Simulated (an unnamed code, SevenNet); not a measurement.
For solid ammonia, the machine-learned potential SevenNet-l3i5 (trained on PBE and PBE+U data) gives:

| Item | Result |
|---|---|
| equilibrium lattice constant a | 5.137 Å |
| bulk modulus B0 | 9.05 GPa |

### Question
What does r²SCAN (unnamed code, PAW) give for the same quantities?

### Answer

- lattice constant a: 5.010 Å (drops by 2.5 %)
- bulk modulus: 7.63 GPa (shrinks by 16 %)

Changes are worked out from the printed values.

Unless a cell is named, each level is at its own relaxed cell (SevenNet-l3i5 8.47, r²SCAN 7.86 Å³/atom).

Caveats: the cell comes from a level without a dispersion term, which matters for the spacing of layers, chains or molecules (r²SCAN). The unnamed code's density-functional and Hartree–Fock values are scalar-relativistic unless marked +SOC, with PAW data made under PBE.
